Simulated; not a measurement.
Input file:

```yaml
crystal:
  periodic: [false, false, false]
  atoms:
    - {symbol: As, position_ang: [0.000000, 0.000000, 0.000000]}
    - {symbol: H, position_ang: [0.000000, 0.000000, 2.097000]}
basis:
  gaussian: {orbitals: STO-3G, point_charges: [{charge: 1.00, position_ang: [4.948, -0.965, -0.064]}]}
magnetization: {spin_polarized: false}
hamiltonian: {xc: hf}
scf: {lower_state_search: full}
output: {orbitals: {seedname: orbitals}}
```

```sh
$ dft run in.yaml --threads 1 --pin off --events-out ev --progress --plain --max-ram 2393MiB
```

Log:

```
181 factors; integrals over basis functions are off by at most 2.6e-5 eV
mean field evaluation 1: about -60127.5308 eV, gradient 2.2e0 eV
mean field evaluation 2: about -60127.5297 eV, gradient 2.1e0 eV
mean field evaluation 4: about -60127.5609 eV, gradient 7.8e-2 eV
mean field evaluation 8: about -60127.5610 eV, gradient 9.2e-6 eV
mean field evaluation 16: about -60127.3839 eV, gradient 5.1e-2 eV
mean field evaluation 32: about -60127.5632 eV, gradient 7.9e-2 eV
mean field -60127.56099993 eV, -2209.6471108230 hartree, gradient 9.2e-6 eV, S^2 0.000000; 3 other end points of the search recorded, 0 dependent functions left out
reference -60127.56099993 eV, -2209.6471108230 hartree; 17, 17 occupied and 2, 2 virtual orbitals, 181 factors
Total energy: -60127.56099993 eV, -2209.6471108230 hartree
```

Ran on 1 thread of Arm Neoverse V2, shared host: 0.09 s wall, 0.06 GiB peak host memory.
